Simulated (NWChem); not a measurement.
**C3H5O (SMILES [O]C1CC1): levels of theory compared**

We compute a comparison of 4 runs (UHF/STO-3G, UHF/3-21G, UB3LYP/6-31G*) of C3H5O. 

The calculation is run with NWChem 7.3.0.

## 1. Starting point

The species is C3H5O (9 atoms), meant as a doublet with charge 0. SMILES: `[O]C1CC1`. The shape is that of a GFN2-xTB optimisation.

Bond lengths: O1–C2 1.253 Å, C2–C3 1.591 Å, C2–C4 1.591 Å, C3–C4 1.457 Å, C2–H5 1.098 Å, C3–H6 1.079 Å, C3–H7 1.079 Å, C4–H8 1.078 Å, C4–H9 1.079 Å. Some angles: O1–C2–C3 120.5°, O1–C2–C4 120.6°, C3–C2–C4 54.5°, C2–C3–C4 62.7°, C2–C4–C3 62.8°, O1–C2–H5 119.9°, C3–C2–H5 112.3°, C4–C2–H5 112.3°, C2–C3–H6 113.6°, C2–C3–H7 113.8°.

## 2. Energy and gradient at UHF/STO-3G (run 1)

c3h5o.xyz

```xyz
9

O     -0.598560    -0.357360    -1.787380
C     -0.411910     0.313200    -0.745120
C      0.870800     0.058990     0.160920
C     -0.413340    -0.391480     0.681060
H     -0.757050     1.354740    -0.695670
H      1.550210    -0.672930    -0.246590
H      1.322030     0.962010     0.541090
H     -0.646000    -1.443890     0.643880
H     -0.916170     0.176730     1.447790
```

run.py

```python
from ase.io import read
from ase.calculators.nwchem import NWChem

molecule = read('c3h5o.xyz')

calc = NWChem(
    label='c3h5o',
    theory='scf',
    memory='2200 mb',
    basis='STO-3G',
    basispar='spherical bse',
    scf={'nopen': '1', 'uhf': None, 'thresh': '1e-08', 'maxiter': '80'},
)
molecule.calc = calc

forces = molecule.get_forces()
print(f"energy = {molecule.get_potential_energy():.6f} eV")
print("forces (eV/A):")
for s, f in zip(molecule.symbols, forces):
    print(f"{s:2s} {f[0]:10.5f} {f[1]:10.5f} {f[2]:10.5f}")
```

On the command line:

```sh
export ASE_NWCHEM_COMMAND="nwchem PREFIX.nwi > PREFIX.nwo"
python run.py
```

Log:

```text
energy = -5139.683702 eV
forces (eV/A):
O    -1.24421   -4.87723   -7.29926
C     2.13546    4.48323    9.15590
C     0.03564    0.80573   -1.74316
C    -1.54693    0.24662   -1.09843
H     0.07199   -0.20682    0.00237
H     0.21433   -0.13154    0.20389
H     0.16923   -0.05440    0.24508
H     0.07369   -0.18317    0.25618
H     0.09071   -0.08238    0.27742
```

The calculator wrote c3h5o.nwi:

```
title "c3h5o"

permanent_dir c3h5o

scratch_dir c3h5o

start c3h5o

geometry units angstrom nocenter noautosym noautoz
  O  -5.9855999999999998e-01 -3.5736000000000001e-01 -1.7873800000000000e+00
  C  -4.1191000000000000e-01 3.1319999999999998e-01 -7.4512000000000000e-01
  C  8.7080000000000002e-01 5.8990000000000001e-02 1.6092000000000001e-01
  C  -4.1333999999999999e-01 -3.9147999999999999e-01 6.8106000000000000e-01
  H  -7.5705000000000000e-01 1.3547400000000001e+00 -6.9567000000000001e-01
  H  1.5502100000000001e+00 -6.7293000000000003e-01 -2.4659000000000000e-01
  H  1.3220300000000000e+00 9.6201000000000003e-01 5.4108999999999996e-01
  H  -6.4600000000000002e-01 -1.4438899999999999e+00 6.4388000000000001e-01
  H  -9.1617000000000004e-01 1.7673000000000000e-01 1.4477899999999999e+00
end

memory 2200 mb

basis spherical bse noprint
   * library STO-3G
end

scf
  nopen 1
  uhf
  thresh 1e-08
  maxiter 80
end

task scf gradient
```

c3h5o.nwo:

```text
Northwest Computational Chemistry Package (NWChem) 7.3.0
             --------------------------------------------------------

           Job information
           ---------------

    nwchem branch   = 7.3.0
    use scalapack   = T
    input           = c3h5o.nwi
    prefix          = c3h5o.
    data base       = c3h5o/c3h5o.db
    status          = startup
    nproc           =        1

           Memory information
           ------------------

[... 5 lines left out ...]
    hardfail = no
[... 131 lines left out ...]
 1-e energy   =    -489.683338
[... 9 lines left out ...]
 Convergence threshold     :          1.000E-08
[... 17 lines left out ...]
      One electron energy =   -488.787417706732
[... 9 lines left out ...]
          Final alpha eigenvalues
[... 235 lines left out ...]
                     UHF Final Beta Molecular Orbital Analysis
[... 248 lines left out ...]
                 ----------------------------------------
                 |  Time  |  1-e(secs)   |  2-e(secs)   |
                 ----------------------------------------
                 |  CPU   |       0.00   |       0.07   |
                 ----------------------------------------
                 |  WALL  |       0.00   |       0.07   |
                 ----------------------------------------

 Task  times  cpu:        1.2s     wall:        1.2s
 Total times  cpu:        1.2s     wall:        1.2s
```

Wall time 2 s (1 thread of AMD EPYC 9R45 (Zen 5), shared host); peak memory 0.099 GiB.

## 3. Energy and gradient at UHF/3-21G (run 2)

run.xyz

```xyz
9

O     -0.598560    -0.357360    -1.787380
C     -0.411910     0.313200    -0.745120
C      0.870800     0.058990     0.160920
C     -0.413340    -0.391480     0.681060
H     -0.757050     1.354740    -0.695670
H      1.550210    -0.672930    -0.246590
H      1.322030     0.962010     0.541090
H     -0.646000    -1.443890     0.643880
H     -0.916170     0.176730     1.447790
```

run.nw

```
start run
memory total 2200 mb
charge 0
geometry units angstroms noautosym nocenter noautoz
  load run.xyz
end
basis spherical bse
  * library 3-21G
end
scf
  doublet
  uhf
  thresh 1e-08
  maxiter 80
  print medium
end
task scf gradient
```

On the command line:

```sh
nwchem run.nw > run.out
```

Log:

```text
[...]
  functions       =    46
[...]
  wavefunction    = UHF
[...]
         Total SCF energy =   -190.216108664869
      One electron energy =   -488.897715866793
      Two electron energy =    182.022874893643
 Nuclear repulsion energy =    116.658732308282
                       Sz =      0.5000
                 Sz(Sz+1) =      0.7500
                      S^2 =      0.7865
[...]
                         UHF ENERGY GRADIENTS
    atom               coordinates                        gradient
                 x          y          z           x          y          z
   1 O      -1.131114  -0.675312  -3.377658    0.011608   0.056014   0.077207
   2 C      -0.778397   0.591862  -1.408073   -0.012587  -0.068886  -0.090782
   3 C       1.645573   0.111475   0.304095   -0.012170  -0.006387   0.013851
   4 C      -0.781099  -0.739790   1.287017    0.018779   0.004538   0.001280
   5 H      -1.430617   2.560087  -1.314626   -0.004844   0.013826  -0.000046
   6 H       2.929472  -1.271653  -0.465988    0.003986  -0.002787  -0.003763
   7 H       2.498274   1.817935   1.022512    0.002333   0.005574   0.000251
   8 H      -1.220763  -2.728556   1.216757   -0.002924  -0.005186  -0.000882
   9 H      -1.731310   0.333971   2.735926   -0.004183   0.003294   0.002884
[...]
```

Wall time 2.6 s (1 thread of AMD EPYC 9R45 (Zen 5), shared host); peak memory 0.1 GiB.

Run 3 isn't shown in full; the table further down has it.

## 4. Energy and forces at UB3LYP/6-31G(d) (Cartesian functions) (run 4)

c3h5o.nw

```
start c3h5o
memory 2200 mb
geometry noautosym nocenter noautoz
 O    -0.598560   -0.357360   -1.787380
 C    -0.411910    0.313200   -0.745120
 C     0.870800    0.058990    0.160920
 C    -0.413340   -0.391480    0.681060
 H    -0.757050    1.354740   -0.695670
 H     1.550210   -0.672930   -0.246590
 H     1.322030    0.962010    0.541090
 H    -0.646000   -1.443890    0.643880
 H    -0.916170    0.176730    1.447790
end
basis "ao basis"
 * library 6-31G*
end
dft
 xc b3lyp
 mult 2
 grid xfine
 convergence energy 1e-08
 iterations 100
 mulliken
end
task dft gradient
```

On the command line:

```sh
nwchem c3h5o.nw > c3h5o.out
```

Log:

```text
[...]
          Wavefunction type:  spin polarized.
          No. of atoms     :     9
          No. of electrons :    31
[...]
          Charge           :     0
          Spin multiplicity:     2
[...]
          AO basis - number of functions:    70
[...]
              XC Information
              --------------
                         B3LYP Method XC Potential
                     Hartree-Fock (Exact) Exchange  0.200
                        Slater Exchange Functional  0.800 local
                    Becke 1988 Exchange Functional  0.720 non-local
              Lee-Yang-Parr Correlation Functional  0.810
                  VWN I RPA Correlation Functional  0.190 local
[...]
 d= 0,ls=0.0,diis     1   -192.3200507776 -3.09D+02  1.84D-02  2.55D-01     2.6
[...]
 d= 0,ls=0.0,diis    12   -192.4568723553 -4.76D-09  4.69D-07  1.28D-09    28.8
[...]
         Total DFT energy =     -192.456872355290
      One electron energy =     -491.089810668828
           Coulomb energy =      208.693893561089
    Exchange-Corr. energy =      -26.719687555833
 Nuclear repulsion energy =      116.658732308282
[...]
      Total Density - Mulliken Population Analysis
     ---------------------------------------------
    Atom       Charge   Shell Charges
 -----------   ------   -------------------------------------------------------
    1 O    8     8.38   1.99  0.92  2.84  1.04  1.59 -0.00
    2 C    6     5.86   1.99  0.70  2.05  0.45  0.61  0.06
    3 C    6     6.31   1.99  0.69  2.11  0.60  0.88  0.03
    4 C    6     6.31   1.99  0.69  2.11  0.60  0.88  0.03
    5 H    1     0.88   0.54  0.34
    6 H    1     0.81   0.53  0.29
    7 H    1     0.82   0.53  0.30
    8 H    1     0.81   0.53  0.29
    9 H    1     0.82   0.53  0.30
[...]
      <S2> =      0.7562 (Exact =     0.7500)
[...]
  wavefunction    = open shell
[...]
```

Run time: 33 s. Hardware: 1 thread of AMD EPYC 9R45 (Zen 5), shared host; peak memory 0.15 GiB.

## 5. The series

```csv
run,level,iteration cap,module,energy (Eh),dipole moment (D),HOMO energy (eV),LUMO energy (eV),wall time
1,UHF/STO-3G,80,scf,-188.879894,1.61,-8.22,7.52,2 s
2,UHF/3-21G,80,scf,-190.216109,2.52,-9.95,3.20,2.6 s
3,UB3LYP/6-31G* (spherical functions),100,dft,-192.453328,2.88,–,–,30 s
4,UB3LYP/6-31G* (Cartesian functions),100,dft,-192.456872,2.89,-6.31,-2.88,33 s
```

## 6. Outcome

| quantity | value |
| --- | --- |
| run 4: total energy | -192.45687 Eh |
| run 4: dipole moment | 2.89 D |
| run 4: HOMO energy (highest over α and β) | -6.31 eV |
| run 4: LUMO energy (lowest over α and β) | -2.88 eV |
| run 4: ⟨S²⟩ | 0.756 |
| run 4: largest force on an atom | 1.748 eV/Å |

In words: The dipole moment (its size) runs from 1.61 D (UHF/STO-3G) to 2.89 D (UB3LYP/6-31G*). The two ends differ in method and basis. In run 1 the basis is minimal, so the values are rough. All runs together took 68 s, the longest 33 s.
